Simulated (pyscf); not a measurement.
Thermochemistry of product channels of HP=PH + gallane (GaH₃) on the singlet surface, in eV, from ωB97M-D3(BJ)/def2-TZVP energies (ideal gas, 1 atm, RRHO with modes under 100 cm⁻¹ raised to 100, one conformer, R ln 2 for chiral ones without a mode under 150 cm⁻¹). Structures and frequencies: ωB97X-D3(BJ)/def2-SVP in PySCF.

```json
[
 {"products": "H₂P–PH–GaH₂", "ΔE": "-1.64", "ΔH(298 K)": "-1.53", "ΔG(600 K)": "-0.67", "ΔG(900 K)": "-0.26"},
 {"products": "HP=P–GaH₂ + hydrogen (H₂)", "ΔE": "-0.21", "ΔH(298 K)": "-0.23", "ΔG(600 K)": "-0.19", "ΔG(900 K)": "-0.20"}
]
```

The channel to H₂P–PH–GaH₂ turns unfavourable between 298 and 1200 K (ΔG from -1.09 eV to +0.13 eV).

These are energies of the channels, which say nothing of barriers. H₂P–PH–GaH₂ lies 0.38 eV over its isomer H₂P–GaH–PH₂ (electronic energy, ωB97M-D3(BJ)/def2-TZVP). HP=P–GaH₂ lies 0.41 eV over its isomer HP=Ga–PH₂ (electronic energy, ωB97M-D3(BJ)/def2-TZVP). Elements up to Kr have no core potential and no relativistic terms here.
